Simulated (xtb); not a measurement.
xtb input (GFN2-xTB):

```bash
xtb mol.xyz --gfn 2 --sp --chrg 1 --uhf 1
```
mol.xyz:
```
6

N     -1.06982458     0.19432482     0.10751560
C      0.27236484     0.31364904    -0.04785169
O      1.05073958    -0.61125119    -0.08188812
H     -1.47667231    -0.72197082     0.20424856
H     -1.66665177     1.00198023     0.12805939
H      0.59199050     1.36783209    -0.14270206
```

End of the output:

```
         :::::::::::::::::::::::::::::::::::::::::::::::::::::
         ::                     SUMMARY                     ::
         :::::::::::::::::::::::::::::::::::::::::::::::::::::
         :: total energy             -10.079305581910 Eh    ::
         :: gradient norm              0.091552812173 Eh/a0 ::
         :: HOMO-LUMO gap              5.250021161495 eV    ::
         ::.................................................::
         :: SCC energy               -10.192413491049 Eh    ::
         :: -> isotropic ES            0.143313978275 Eh    ::
         :: -> anisotropic ES         -0.010910537128 Eh    ::
         :: -> anisotropic XC          0.005369920478 Eh    ::
         :: -> dispersion             -0.001210942488 Eh    ::
         :: repulsion energy           0.113107909139 Eh    ::
         :: add. restraining           0.000000000000 Eh    ::
         :: total charge               1.000000000000 e     ::
         :::::::::::::::::::::::::::::::::::::::::::::::::::::

           -------------------------------------------------
          |                Property Printout                |
           -------------------------------------------------

    * Orbital Energies and Occupations

         #    Occupation            Energy/Eh            Energy/eV
      -------------------------------------------------------------
         1        2.0000           -1.0287576             -27.9939
         2        2.0000           -0.9598318             -26.1184
         3        2.0000           -0.8962117             -24.3872
         4        2.0000           -0.8606435             -23.4193
         5        2.0000           -0.8570066             -23.3203
         6        2.0000           -0.8345955             -22.7105
         7        2.0000           -0.7862475             -21.3949
         8        1.9841           -0.7265437             -19.7703
         9        1.0159           -0.7187018             -19.5569 (HOMO)
        10                         -0.5257670             -14.3068 (LUMO)
        11                         -0.2382892              -6.4842
        12                         -0.1463147              -3.9814
Note: The following floating-point exceptions are signalling: IEEE_DENORMAL
normal termination of xtb
        13                         -0.0329233              -0.8959
        14                          0.0562351               1.5302
        15                          0.3114101               8.4739
      -------------------------------------------------------------
                  HL-Gap            0.1929347 Eh            5.2500 eV
             Fermi-level           -0.6724286 Eh          -18.2977 eV

     #   Z          covCN         q      C6AA      α(0)
     1   7 N        2.632    -0.134    23.919     7.264
     2   6 C        2.688     0.268    22.472     7.758
     3   8 O        0.857    -0.010    15.249     5.236
     4   1 H        0.860     0.302     0.706     1.316
     5   1 H        0.860     0.282     0.768     1.373
     6   1 H        0.922     0.291     0.734     1.340

 Mol. C6AA /au·bohr⁶  :        258.043694
 Mol. C8AA /au·bohr⁸  :       5587.524645
 Mol. α(0) /au        :         24.285932

Wiberg/Mayer (AO) data.
largest (>0.10) Wiberg bond orders for each atom

 ---------------------------------------------------------------------------
     #   Z sym  total        # sym  WBO       # sym  WBO       # sym  WBO
 ---------------------------------------------------------------------------
     1   7 N    3.476 --     2 C    1.405     5 H    0.908     4 H    0.873
                             3 O    0.267
     2   6 C    3.933 --     3 O    1.816     1 N    1.405     6 H    0.709
     3   8 O    2.244 --     2 C    1.816     1 N    0.267     6 H    0.127
     4   1 H    0.907 --     1 N    0.873
     5   1 H    0.920 --     1 N    0.908
     6   1 H    0.870 --     2 C    0.709     3 O    0.127
 ---------------------------------------------------------------------------

Topologies differ in total number of bonds
Writing topology from bond orders to xtbtopo.mol

molecular dipole:
                 x           y           z       tot (Debye)
 q only:       -1.019       0.997       0.057
   full:       -1.108       1.171       0.057       4.100
molecular quadrupole (traceless):
                xx          xy          yy          xz          yz          zz
 q only:        3.172       0.772       1.044      -0.875      -0.389      -4.216
  q+dip:        2.661       1.611       2.350      -0.956      -0.601      -5.011
   full:        2.508       1.875       1.776      -0.872      -0.557      -4.285

           -------------------------------------------------
          | TOTAL ENERGY              -10.079305581910 Eh   |
          | GRADIENT NORM               0.091552812173 Eh/α |
          | HOMO-LUMO GAP               5.250021161495 eV   |
           -------------------------------------------------

------------------------------------------------------------------------
------------------------------------------------------------------------
 total:
 SCF:
```
